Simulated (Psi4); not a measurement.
# CH4BS (SMILES [BH]SC) at UHF/STO-3G

Aim: the energy change on altering one bond length of CH4BS at UHF/STO-3G, from 2 runs. 

Program for the calculation: Psi4 1.11.

### 1 Starting point

CH4BS: 7 atoms, total charge 0, spin state doublet. As SMILES, `[BH]SC`. The coordinates come from a GFN2-xTB relaxation. This is one conformer, not always the lowest.

Bond lengths: B1–S2 1.700 Å, S2–C3 1.866 Å, B1–H4 1.157 Å, C3–H5 1.084 Å, C3–H6 1.084 Å, C3–H7 1.084 Å. Angles: B1–S2–C3 105.5°, S2–B1–H4 128.1°, S2–C3–H5 108.9°, S2–C3–H6 109.2°, S2–C3–H7 106.8°, H5–C3–H6 110.8°, H5–C3–H7 110.4°, H6–C3–H7 110.6°.

### 2 Energy and forces at UHF/STO-3G

File input.dat:

```
memory 1.6 GB

molecule mol {
  0 2
  B     -1.704520    -0.370370    -0.327470
  S     -0.280580    -0.951870     0.395930
  C      1.000390     0.374800     0.113830
  H     -2.739450    -0.884260    -0.381960
  H      1.216570     0.433990    -0.947150
  H      0.621480     1.320500     0.483530
  H      1.886100     0.077210     0.663290
  symmetry c1
  no_reorient
  no_com
}

set basis STO-3G
set reference uhf
set puream true
set e_convergence 1e-09
set d_convergence 1e-08
set scf_type pk
set maxiter 200

E, wfn = gradient("hf", return_wfn=True)
print_variables()
```

Run with:

```
$ psi4 input.dat output.dat -n 1
```

output.dat:

```text
[...]
  Running in c1 symmetry.
[...]
  Nuclear repulsion =   87.016693227217090
[...]
  Multiplicity = 2
[...]
  Nalpha       = 16
  Nbeta        = 15
[...]
    Number of basis functions: 23
[...]
   @UHF iter   1:  -457.19254645695253   -2.28112e+00   7.56113e-03 DIIS/ADIIS
[...]
   @UHF iter  14:  -457.22386237918391   -2.16005e-12   9.45130e-09 DIIS
[...]
   @S^2 Observed:                7.627897649E-01
[...]
    Orbital Energies [Eh]
    ---------------------
    Alpha Occupied:
       1A    -90.763529     2A    -11.054818     3A     -8.662548
       4A     -7.347779     5A     -6.295421     6A     -6.291905
       7A     -6.290114     8A     -0.979281     9A     -0.829417
      10A     -0.591126    11A     -0.556524    12A     -0.552538
      13A     -0.430942    14A     -0.400344    15A     -0.289903
      16A     -0.241206
    Alpha Virtual:
      17A      0.272739    18A      0.417686    19A      0.628020
      20A      0.705383    21A      0.714844    22A      0.718842
      23A      0.823221
[...]
  @UHF Final Energy:  -457.22386237918391
   => Energetics <=
    Nuclear Repulsion Energy =             87.0166932272170897
    One-Electron Energy =                -805.7072869679338964
    Two-Electron Energy =                 261.4667313615329363
    Total Energy =                       -457.2238623791839132
  UHF NO Occupations:
  HONO-2 :   14  A 1.9982672
  HONO-1 :   15  A 1.9963588
[...]
 Multipole Moments:
 ------------------------------------------------------------------------------------
     Multipole            Electronic (a.u.)      Nuclear  (a.u.)        Total (a.u.)
 ------------------------------------------------------------------------------------
 L = 1.  Multiply by 2.5417464519 to convert [e a0] to [Debye]
 Dipole X            :         11.7557856          -11.3852975            0.3704880
 Dipole Y            :         26.5470414          -26.2398488            0.3071926
 Dipole Z            :         -9.8656479            9.8232121           -0.0424357
 Magnitude           :                                                    0.4831454
[...]
  -Total Gradient:
     Atom            X                  Y                   Z
    ------   -----------------  -----------------  -----------------
       1        0.010020800071    -0.017537950401     0.011857873555
       2       -0.030044292475    -0.003269258822    -0.007743304650
       3        0.034125825601     0.027755714985    -0.002780249155
       4       -0.003163819139     0.004548599752    -0.003192108534
       5       -0.003984225787    -0.004682034761    -0.000277275215
       6       -0.004833309039    -0.003663222279     0.001318748370
       7       -0.002120979233    -0.003151848478     0.000816315629
[...]
```

Run time: 1.4 s. Hardware: 1 thread of Intel Xeon 6975P-C (Granite Rapids), shared host; peak memory 0.18 GiB.

### 3 The distorted shape

File ch4bs.dat:

```
memory 1600 mb

molecule {
  0 2
  B     -1.918127    -0.283138    -0.435988
  S     -0.280580    -0.951870     0.395930
  C      1.000390     0.374800     0.113830
  H     -2.953057    -0.797028    -0.490478
  H      1.216570     0.433990    -0.947150
  H      0.621480     1.320500     0.483530
  H      1.886100     0.077210     0.663290
  symmetry c1
}

set globals {
  reference     uhf
  puream        true
  e_convergence 1e-09
  d_convergence 1e-08
  scf_type      pk
  maxiter       200
}

E, wfn = gradient('hf/STO-3G', return_wfn=True)
```

Run with:

```
$ psi4 ch4bs.dat ch4bs.out -n 1
```

ch4bs.out:

```text
[...]
  Running in c1 symmetry.
[...]
  Nuclear repulsion =   82.941326744877088
[...]
  Multiplicity = 2
[...]
  Nalpha       = 16
  Nbeta        = 15
[...]
    Number of basis functions: 23
[...]
   @UHF iter   1:  -457.15558338171513   -2.46424e+00   9.20073e-03 ADIIS/DIIS
[...]
   @UHF iter  15:  -457.19933011625176   -3.97904e-13   5.44980e-09 DIIS
[...]
   @S^2 Observed:                7.555718950E-01
[...]
    Orbital Energies [Eh]
    ---------------------
    Alpha Occupied:
       1A    -90.720677     2A    -11.041713     3A     -8.624274
       4A     -7.377662     5A     -6.256400     6A     -6.254301
       7A     -6.251946     8A     -0.954558     9A     -0.788211
      10A     -0.601873    11A     -0.546052    12A     -0.544969
      13A     -0.408277    14A     -0.378156    15A     -0.254986
      16A     -0.251979
    Alpha Virtual:
      17A      0.243496    18A      0.424135    19A      0.478049
      20A      0.714961    21A      0.717584    22A      0.724639
      23A      0.785538
[...]
  @UHF Final Energy:  -457.19933011625176
   => Energetics <=
    Nuclear Repulsion Energy =             82.9413267448770881
    One-Electron Energy =                -798.1704760691686715
    Two-Electron Energy =                 258.0298192080398394
    Total Energy =                       -457.1993301162517582
  UHF NO Occupations:
  HONO-2 :   14  A 1.9993816
  HONO-1 :   15  A 1.9983782
[...]
 Multipole Moments:
 ------------------------------------------------------------------------------------
     Multipole            Electronic (a.u.)      Nuclear  (a.u.)        Total (a.u.)
 ------------------------------------------------------------------------------------
 L = 1.  Multiply by 2.5417464519 to convert [e a0] to [Debye]
 Dipole X            :         -3.3157726            3.3724681            0.0566955
 Dipole Y            :         -2.2055940            2.5546076            0.3490136
 Dipole Z            :          0.1160292           -0.2735995           -0.1575703
 Magnitude           :                                                    0.3871088
[...]
  -Total Gradient:
     Atom            X                  Y                   Z
    ------   -----------------  -----------------  -----------------
       1       -0.085286665545     0.011391628412    -0.031475579335
       2        0.056443407738    -0.037451337980     0.035322497315
       3        0.043250023389     0.030296456775    -0.000862634813
       4       -0.001221256505     0.009059700449    -0.004864988784
       5       -0.005245479152    -0.005876099251    -0.000308141517
       6       -0.006270683994    -0.004626712420     0.001453255501
       7       -0.001669345931    -0.002793635991     0.000735591633
[...]
```

It took 1.5 s on 1 thread of Intel Xeon 6975P-C (Granite Rapids), shared host; peak memory 0.18 GiB.

### 4 What came out

Level: UHF/STO-3G.

| quantity | value |
| --- | --- |
| first shape: total energy | -457.22386 Eh |
| first shape: dipole moment | 1.23 D |
| first shape: HOMO energy (highest over α and β) | -6.56 eV |
| first shape: LUMO energy (lowest over α and β) | 7.42 eV |
| first shape: ⟨S²⟩ | 0.763 |
| first shape: largest force on an atom | 2.266 eV/Å |
| distorted shape: total energy | -457.19933 Eh |
| distorted shape: dipole moment | 0.98 D |
| distorted shape: HOMO energy (highest over α and β) | -6.86 eV |
| distorted shape: LUMO energy (lowest over α and β) | 6.63 eV |
| distorted shape: ⟨S²⟩ | 0.756 |
| distorted shape: largest force on an atom | 4.711 eV/Å |
| energy change with the B1–S2 bond stretched from 1.700 to 1.955 Å | 0.668 eV |

In words: With the B1–S2 bond stretched from 1.700 to 1.955 Å the energy rises by 0.67 eV (15.4 kcal/mol). The first shape isn't relaxed at this level, so the change isn't measured from a minimum. The minimal basis adds a large error of its own. The largest force (first shape) is 2.27 eV/Å: the shape isn't a stationary point for this species at this level.
